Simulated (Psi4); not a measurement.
# BNH2O (SMILES BN=O) at CCSD/aug-cc-pVDZ

What is the energy change on altering one bond length of BNH2O at CCSD/aug-cc-pVDZ? 

Program for the calculation: Psi4 1.11.

2 further runs of the same task are left out: 2 set aside as unsound or not needed.

**1. The molecule**

The species is BNH2O (5 atoms), meant as a singlet with charge 0. As SMILES, `BN=O`. The coordinates come from a GFN2-xTB relaxation.

Bond lengths: B1–N2 1.295 Å, N2–O3 1.192 Å, B1–H4 1.165 Å, B1–H5 1.166 Å. Angles: B1–N2–O3 179.9°, N2–B1–H4 118.8°, N2–B1–H5 118.8°, H4–B1–H5 122.4°.

**2. A single-point energy at CCSD/aug-cc-pVDZ**

Contents of input.dat:

```
memory 1600 mb

molecule {
  B     -0.303260     0.384710    -0.206480
  N      0.435210    -0.552070     0.296940
  O      1.113730    -1.415380     0.760240
  H     -1.158940     0.091910    -0.941520
  H     -0.086740     1.490830     0.090820
  units angstrom
  symmetry c1
  no_reorient
  no_com
}

set basis aug-cc-pVDZ
set reference rhf
set puream true
set e_convergence 1e-09
set d_convergence 1e-08
set scf_type pk
set num_frozen_docc 3

energy('ccsd')
```

Command:

```console
$ psi4 -i input.dat -o output.dat -n 1
```

output.dat:

```text
[...]
  Running in c1 symmetry.
[...]
  Nuclear repulsion =   58.612788367927159
[...]
  Multiplicity = 1
[...]
  Nalpha       = 11
  Nbeta        = 11
[...]
    Number of basis functions: 87
[...]
   @RHF iter   1:  -155.00862553916343   -7.88355e-01   3.08147e-03 DIIS/ADIIS
[...]
   @RHF iter  12:  -155.07007189869518   -1.41824e-11   5.16136e-09 DIIS
[...]
    Orbital Energies [Eh]
    ---------------------
    Doubly Occupied:
       1A    -20.687439     2A    -15.736175     3A     -7.620106
       4A     -1.558274     5A     -1.086180     6A     -0.786902
       7A     -0.710967     8A     -0.656345     9A     -0.621255
      10A     -0.506723    11A     -0.404125
[...]
  @RHF Final Energy:  -155.07007189869518
   => Energetics <=
    Nuclear Repulsion Energy =             58.6127883679271591
    One-Electron Energy =                -326.6167367425785528
    Two-Electron Energy =                 112.9338764759562110
    Total Energy =                       -155.0700718986951756
[...]
 Multipole Moments:
 ------------------------------------------------------------------------------------
     Multipole            Electronic (a.u.)      Nuclear  (a.u.)        Total (a.u.)
 ------------------------------------------------------------------------------------
 L = 1.  Multiply by 2.5417464519 to convert [e a0] to [Debye]
 Dipole X            :        -17.6262943           17.3747656           -0.2515287
 Dipole Y            :         22.3935224          -22.0743444            0.3191780
 Dipole Z            :        -12.0338371           11.8625668           -0.1712703
 Magnitude           :                                                    0.4409930
[...]
      * MP2 total energy                      = -155.526716461652228
[...]
      * CCSD total energy                     = -155.547514077286877
[...]
```

Run time: 16 s. Hardware: 1 thread of INTEL XEON PLATINUM 8581C at 2.10GHz (Emerald Rapids), shared host; peak memory 0.69 GiB.

**3. The distorted shape, same level**

Contents of bh2no.json:

```json
{
 "schema_name": "qcschema_input",
 "schema_version": 1,
 "molecule": {
  "schema_name": "qcschema_molecule",
  "schema_version": 2,
  "symbols": ["B", "N", "O", "H", "H"],
  "geometry": [-1.06408966, -1.78139568, -1.06439013, 0.33141639, -3.55165332, -0.1130642, 1.61363336, -5.18307278, 0.76244591, -2.68109051, -2.33470749, -2.45341442, -0.16391484, 2.8172604, 0.17162493],
  "molecular_charge": 0,
  "molecular_multiplicity": 1,
  "fix_symmetry": "c1"
 },
 "driver": "energy",
 "model": {
  "method": "ccsd",
  "basis": "aug-cc-pVDZ"
 },
 "keywords": {
  "puream": true,
  "e_convergence": 1e-09,
  "d_convergence": 1e-08,
  "scf_type": "pk",
  "num_frozen_docc": 3
 }
}
```

Command:

```console
$ psi4 --qcschema bh2no.json -n 1 --memory 1600MB
```

stdout:

```text
[...]
  Running in c1 symmetry.
[...]
  Nuclear repulsion =   56.277204401224679
[...]
  Multiplicity = 1
[...]
  Nalpha       = 11
  Nbeta        = 11
[...]
    Number of basis functions: 87
[...]
   @RHF iter   1:  -154.62007650020939   -6.38244e-01   5.21980e-03 DIIS/ADIIS
[...]
   @RHF iter  17:  -154.88889628952970   -1.85594e-11   4.29015e-09 DIIS
[...]
    Orbital Energies [Eh]
    ---------------------
    Doubly Occupied:
       1A    -20.715683     2A    -15.759276     3A     -7.715939
       4A     -1.581456     5A     -1.114369     6A     -0.808204
       7A     -0.733240     8A     -0.677221     9A     -0.606674
      10A     -0.429249    11A     -0.349753
[...]
  @RHF Final Energy:  -154.88889628952970
   => Energetics <=
    Nuclear Repulsion Energy =             56.2772044012246795
    One-Electron Energy =                -321.3500725350056655
    Two-Electron Energy =                 110.1839718442512748
    Total Energy =                       -154.8888962895296686
[...]
 Multipole Moments:
 ------------------------------------------------------------------------------------
     Multipole            Electronic (a.u.)      Nuclear  (a.u.)        Total (a.u.)
 ------------------------------------------------------------------------------------
 L = 1.  Multiply by 2.5417464519 to convert [e a0] to [Debye]
 Dipole X            :          0.7271102           -1.0509714           -0.3238611
 Dipole Y            :         -3.2152603            2.8539260           -0.3613343
 Dipole Z            :          0.2494350           -0.5540340           -0.3045990
 Magnitude           :                                                    0.5729128
[...]
      * MP2 total energy                      = -155.370930129980877
[...]
      * CCSD total energy                     = -155.406717986417362
[...]
```

The result, in JSON:

```text
{
 "driver": "energy",
 "model": {
  "method": "ccsd",
  "basis": "aug-cc-pVDZ"
 },
 "success": true,
 "return_result": -155.40671798641736,
 "properties": {
  "calcinfo_nbasis": 87,
  "calcinfo_nmo": 87,
  "calcinfo_nalpha": 11,
  "calcinfo_nbeta": 11,
  "calcinfo_natom": 5,
  "nuclear_repulsion_energy": 56.27720440122468,
  "return_energy": -155.40671798641736,
  "scf_one_electron_energy": -321.35007253500567,
  "scf_two_electron_energy": 110.18397184425127,
  "scf_dipole_moment": [-0.32386111730290024, -0.3613342837324609, -0.30459902799636684],
  "scf_total_energy": -154.8888962895297,
  "scf_iterations": 17,
  "mp2_same_spin_correlation_energy": -0.11866392706629825,
  "mp2_opposite_spin_correlation_energy": -0.36336991338519437,
  "mp2_singles_energy": -1.4330163450475163e-25,
  "mp2_doubles_energy": -0.4820338404514926,
  "mp2_correlation_energy": -0.4820338404514926,
  "mp2_total_energy": -155.37093012998088,
  "ccsd_same_spin_correlation_energy": -0.10347094171249,
  "ccsd_opposite_spin_correlation_energy": -0.4143507551754852,
  "ccsd_singles_energy": 0.0,
  "ccsd_doubles_energy": -0.5178216968879752,
  "ccsd_correlation_energy": -0.5178216968879783,
  "ccsd_total_energy": -155.40671798641736,
  "ccsd_iterations": 25
 }
}
```

It took 21 s on 1 thread of INTEL XEON PLATINUM 8581C at 2.10GHz (Emerald Rapids), shared host; peak memory 0.69 GiB.

**4. Results**

Level: CCSD/aug-cc-pVDZ, 3 core orbitals frozen.

```
                                                         quantity          value
                                        first shape: total energy  -155.54751 Eh
                 first shape: HOMO energy (Hartree–Fock orbitals)      -11.00 eV
                 first shape: LUMO energy (Hartree–Fock orbitals)        1.14 eV
               first shape: HOMO–LUMO gap (Hartree–Fock orbitals)       12.14 eV
         first shape: correlation energy (3 core orbitals frozen)     -477.4 mEh
                                       first shape: T1 diagnostic          0.028
                                    distorted shape: total energy  -155.40672 Eh
             distorted shape: HOMO energy (Hartree–Fock orbitals)       -9.52 eV
             distorted shape: LUMO energy (Hartree–Fock orbitals)       -1.50 eV
           distorted shape: HOMO–LUMO gap (Hartree–Fock orbitals)        8.01 eV
     distorted shape: correlation energy (3 core orbitals frozen)     -517.8 mEh
                                   distorted shape: T1 diagnostic          0.043
energy change with the B1–H5 bond stretched from 1.166 to 2.565 Å       3.831 eV
```

With the B1–H5 bond stretched from 1.166 to 2.565 Å the energy rises by 3.83 eV (88 kcal/mol). The first shape isn't relaxed at this level, so the change isn't measured from a minimum. The T1 diagnostic (first shape) of 0.028 is above the customary mark for such species, so a single reference may not serve. The T1 diagnostic (distorted shape) of 0.043 is above the customary mark for such species, so a single reference may not serve.
